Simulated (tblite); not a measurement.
Compound: C5H5O (doublet state).
Atom-mapped SMILES: `[H]/[C:1]=[CH:2]\[C:3]([CH3:4])=[C:5]=[O:6]` (hydrogens: H7 on C1; H8 on C2; H9, H10, H11 on C4)
Bond orders are those of one Lewis drawing.

Computed with GFN2-xTB (tblite), gas phase: L-BFGS steps from a force-field or distance-geometry start until the largest atomic force falls under 0.01 eV/Å.

Step 26: E = -466.7380 eV
```
atom  x, y, z in Å  |  force x, y, z in eV/Å
C1     -1.6836   -0.4158    1.1873    0.040   0.031  -0.061
C2     -1.2814    0.2834    0.1800    0.019   0.031  -0.010
C3      0.0912    0.3005   -0.3983    0.047   0.039  -0.088
C4      1.1759   -0.5574    0.1879    0.022  -0.034   0.023
C5      0.2889    1.0806   -1.4203   -0.024  -0.015   0.035
O6      0.3849    1.8058   -2.3309    0.014   0.004  -0.012
H7     -1.3603   -1.1246    1.9040    0.028  -0.083   0.087
H8     -1.9572    0.9501   -0.3384   -0.102   0.021   0.003
H9      2.0988   -0.4097   -0.3680    0.017  -0.025   0.046
H10     1.3460   -0.2995    1.2329   -0.020   0.025  -0.010
H11     0.9023   -1.6108    0.1378   -0.042   0.007  -0.012
```

Step 27: E = -466.7396 eV
```
atom  x, y, z in Å  |  force x, y, z in eV/Å
C1     -1.6723   -0.4189    1.1870    0.012   0.015  -0.037
C2     -1.2805    0.2826    0.1773    0.018   0.047   0.003
C3      0.0905    0.3030   -0.4011    0.068   0.048  -0.109
C4      1.1700   -0.5555    0.1894    0.043  -0.065   0.038
C5      0.2900    1.0830   -1.4223   -0.029  -0.012   0.025
O6      0.3849    1.8075   -2.3334    0.020   0.018  -0.027
H7     -1.3417   -1.1281    1.9011    0.018  -0.062   0.063
H8     -1.9561    0.9509   -0.3386   -0.124   0.010   0.013
H9      2.0976   -0.4175   -0.3603    0.019   0.000   0.037
H10     1.3327   -0.2980    1.2349    0.001   0.035   0.008
H11     0.8904   -1.6063    0.1400   -0.045  -0.035  -0.013
```

Step 28: E = -466.7412 eV
```
atom  x, y, z in Å  |  force x, y, z in eV/Å
C1     -1.6583   -0.4225    1.1859   -0.025  -0.001  -0.007
C2     -1.2791    0.2831    0.1742    0.013   0.046   0.023
C3      0.0909    0.3058   -0.4052    0.065   0.036  -0.087
C4      1.1648   -0.5544    0.1911    0.042  -0.072   0.036
C5      0.2910    1.0858   -1.4248   -0.015   0.007  -0.012
O6      0.3856    1.8093   -2.3366    0.021   0.035  -0.043
H7     -1.3258   -1.1325    1.9002    0.011  -0.025   0.019
H8     -1.9588    0.9515   -0.3376   -0.108  -0.016   0.030
H9      2.0970   -0.4251   -0.3520    0.024   0.018   0.026
H10     1.3199   -0.2958    1.2370    0.017   0.038   0.025
H11     0.8781   -1.6025    0.1419   -0.044  -0.068  -0.010
```

Step 29: E = -466.7424 eV
```
atom  x, y, z in Å  |  force x, y, z in eV/Å
C1     -1.6471   -0.4254    1.1846   -0.047  -0.013   0.019
C2     -1.2780    0.2846    0.1721    0.012   0.034   0.034
C3      0.0924    0.3081   -0.4093    0.037   0.012  -0.037
C4      1.1619   -0.5547    0.1927    0.018  -0.051   0.018
C5      0.2917    1.0885   -1.4274    0.010   0.026  -0.052
O6      0.3870    1.8112   -2.3398    0.016   0.042  -0.046
H7     -1.3161   -1.1362    1.9008    0.004   0.014  -0.026
H8     -1.9642    0.9516   -0.3356   -0.065  -0.044   0.046
H9      2.0974   -0.4306   -0.3454    0.025   0.022   0.018
H10     1.3115   -0.2935    1.2386    0.021   0.029   0.027
H11     0.8689   -1.6009    0.1427   -0.033  -0.071  -0.001
```

**Question.** Estimate the geometry and energy of step 30. (The exact step hangs on the optimiser's Hessian estimate; all steps are aligned on step 29, rigid shifts and turns removed.)

**Answer.** E = -466.7433 eV, largest force 0.081 eV/Å
```
atom  x, y, z in Å  |  force x, y, z in eV/Å
C1     -1.6409   -0.4272    1.1838   -0.051  -0.013   0.026
C2     -1.2769    0.2861    0.1717    0.015   0.018   0.031
C3      0.0942    0.3096   -0.4127    0.005  -0.005   0.005
C4      1.1609   -0.5559    0.1938   -0.010  -0.017  -0.004
C5      0.2922    1.0907   -1.4300    0.032   0.029  -0.067
O6      0.3884    1.8132   -2.3428    0.008   0.036  -0.035
H7     -1.3118   -1.1383    1.9015    0.003   0.034  -0.048
H8     -1.9695    0.9506   -0.3329   -0.021  -0.058   0.053
H9      2.0986   -0.4335   -0.3409    0.018   0.013   0.016
H10     1.3073   -0.2913    1.2398    0.016   0.010   0.013
H11     0.8630   -1.6013    0.1428   -0.014  -0.048   0.009
```

The energy changes by -0.0009 eV. The first-order estimate −F·Δx gives -0.0012 eV and the mean of the old and new forces, exact on a quadratic surface, -0.0009 eV. The step makes an angle of 66° with the force vector and moves no atom by more than 0.006 Å.

What follows is the cost of the whole relaxation. Hardware: one thread of an Arm Neoverse V1, shared host with 32 logical CPUs at a one-minute load of 5.9. Cost: 0.15 s of wall time.
